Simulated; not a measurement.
Born–Oppenheimer molecular dynamics of BH7NP (10 atoms, charge 0, multiplicity 1). It starts at the highest image of a converged band. Of that band: Neighbouring images differ by up to 1.4 eV, so the band resolves the path poorly. A vibrational analysis at the climbing image gives one clearly imaginary mode, 1244i cm⁻¹: a first-order saddle point.

Method: RKS PBE/def2-SVP.

| Property | Result |
| --- | --- |
| ensemble | NVE (velocity Verlet) |
| time step | 0.5 fs |
| steps asked | 200 |
| starting velocities drawn for | 300 K |
| seed | 4737 |

First frame:

```xyz
10
Properties=species:S:1:pos:R:3
B 0.047 -0.612 0.412
N 1.134 0.428 0.758
H 0.418 -1.576 -0.226
H -0.837 -0.719 1.239
H 0.234 0.823 -0.209
P -1.079 0.699 -1.302
H 2.095 0.274 0.444
H 1.090 0.914 1.657
H -0.860 -0.440 -2.138
H -2.244 0.208 -0.635
```

(1) What does the run give?

(2) What happens to the structure?

(3) How do temperature and energy run in time?

Answers

(1) All steps were run.

* steps done: 200
* time covered: 100 fs
* mean temperature over the second half: 1598 K
* spread of the potential energy over the second half: 4.9 meV per atom
* mean potential energy of the second half above the start: -134.2 meV per atom

The conserved energy stayed within 0.16 meV per atom of its start (net change 0.11 meV per atom), so the integration is sound. The kinetic energy rose, since the run started high on the potential surface and went downhill. It ends in pieces (BH4N + H3P), so much of that is their flight and rotation, not heat. A run of 0.1 ps of so small a system gives no equilibrium averages. The orbitals stay closed-shell, which can raise the energy where a bond breaks towards radicals; this wasn't checked here.

(2) Between its relaxed ends the band would form B1–P6, N2–H5 and break H5–P6. These pairs go: B1–P6 2.43 → 5.64 Å, N2–H5 1.38 → 6.79 Å, H5–P6 1.71 → 1.39 Å. In the last frame they stand as before the step (other bonds may differ from the relaxed reactants and products). It ends as BH4N + H3P. Pairs count as bonded within 1.25 times the sum of covalent radii (0.12 Å more for H–H). The details hang on the random start.

(3) 
```tsv
time (fs)	T (K)	potential energy less start (eV)	conserved less start (meV/atom)
0	300	0.000	0.00
3	189	0.116	0.12
6	165	0.140	0.09
9	174	0.131	0.04
12	165	0.141	0.13
15	311	-0.011	0.05
18	393	-0.096	0.09
21	582	-0.291	0.09
24	790	-0.505	0.07
27	1016	-0.740	0.04
30	1157	-0.885	0.06
33	1204	-0.934	0.09
36	1338	-1.072	0.04
39	1403	-1.140	0.13
42	1568	-1.311	0.01
45	1571	-1.314	0.06
48	1512	-1.252	0.13
51	1627	-1.372	0.02
54	1638	-1.383	0.11
57	1674	-1.420	0.06
60	1611	-1.355	0.07
63	1573	-1.315	0.12
66	1637	-1.382	0.03
69	1548	-1.290	0.09
72	1542	-1.283	0.08
75	1551	-1.293	0.08
78	1620	-1.365	0.07
81	1692	-1.439	0.04
84	1603	-1.346	0.10
87	1607	-1.351	0.04
90	1549	-1.291	0.11
93	1586	-1.330	0.05
96	1593	-1.337	0.04
99	1511	-1.251	0.14
```

Run time: 2 min on 2 threads of AMD EPYC 9R14 (Zen 4), with other jobs on the host, peak memory 0.13 GiB.
